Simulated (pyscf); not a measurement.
**Four-centre exchange: H₂C=CH–SiH₃ + H₂ → H₂C=CH–SiH₃ + H₂**

Gas phase, singlet surface, charge 0. Bonds broken: C1–H10, H4–H11. Bonds formed: C1–H4, H10–H11. Single points on ωB97X-D3(BJ)/def2-SVP structures (PySCF, gas phase).

Transition state (Å):

```xyz
11

C     -1.2712    -0.7710     0.8528
C      0.1250    -0.6342     0.6967
Si     0.9250    -0.5921    -0.9477
H     -1.7035    -0.1067     1.7382
H     -1.8992    -1.6610     1.0203
H      0.6936    -0.4183     1.6073
H      2.1085    -1.5049    -1.0547
H     -0.0986    -1.0200    -1.9622
H      1.4203     0.7544    -1.4012
H     -1.8836    -0.3376    -0.0749
H     -2.3190     0.2941     0.8075
```

One imaginary mode, 1636i cm⁻¹; descent along it reached the two sides named.

```json
[
 {"bond": "C1–H10", "change": "breaks", "reactant side (Å)": "1.097", "saddle": "1.193", "product side": "3.1"},
 {"bond": "H4–H11", "change": "breaks", "reactant side (Å)": "0.762", "saddle": "1.186", "product side": "4.5"},
 {"bond": "C1–H4", "change": "forms", "reactant side (Å)": "3.2", "saddle": "1.188", "product side": "1.097"},
 {"bond": "H10–H11", "change": "forms", "reactant side (Å)": "4.0", "saddle": "1.169", "product side": "0.760"}
]
```

Electronic energies relative to the separated reactants (kJ/mol):

| level | barrier | reaction energy | reverse barrier |
|---|---|---|---|
| ωB97X-D3(BJ)/def2-TZVP | 397.7 | 0.0 | 397.7 |
| PBE/def2-TZVP | 330.9 | 0.0 | 330.9 |
| r²SCAN/def2-TZVP | 351.1 | 0.0 | 351.1 |
| B3LYP-D3(BJ)/def2-TZVP | 378.7 | 0.0 | 378.7 |
| PBE0-D3(BJ)/def2-TZVP | 354.1 | 0.0 | 354.1 |
| M06-2X/def2-TZVP | 391.8 | 0.0 | 391.8 |
| ωB97M-D3(BJ)/def2-TZVP | 388.6 | 0.0 | 388.6 |
| HF/def2-TZVP | 495.0 | 0.0 | 495.0 |

With ωB97M-D3(BJ)/def2-TZVP energies and thermal terms (ideal gas, 1 atm, RRHO with modes under 100 cm⁻¹ raised to 100, one conformer, R ln 2 for chiral ones without a mode under 150 cm⁻¹), in kJ/mol:

| T (K) | ΔH‡ | ΔG‡ | ΔH | ΔG |
|---|---|---|---|---|
| 298 | 383.9 | 419.2 | 0.0 | 0.0 |
| 600 | 380.9 | 456.4 | 0.0 | 0.0 |
| 900 | 381.0 | 494.2 | 0.0 | 0.0 |
| 1200 | 382.5 | 531.7 | 0.0 | 0.0 |

The same reactants have a lower exit, to H₃C–CH=SiH₂ + H₂ (barrier +220.2 kJ/mol at ωB97M-D3(BJ)/def2-TZVP, against +388.6 kJ/mol here). Another saddle between the same species, by other bonds, lies lower (273.1 kJ/mol against 388.6 kJ/mol at ωB97M-D3(BJ)/def2-TZVP).
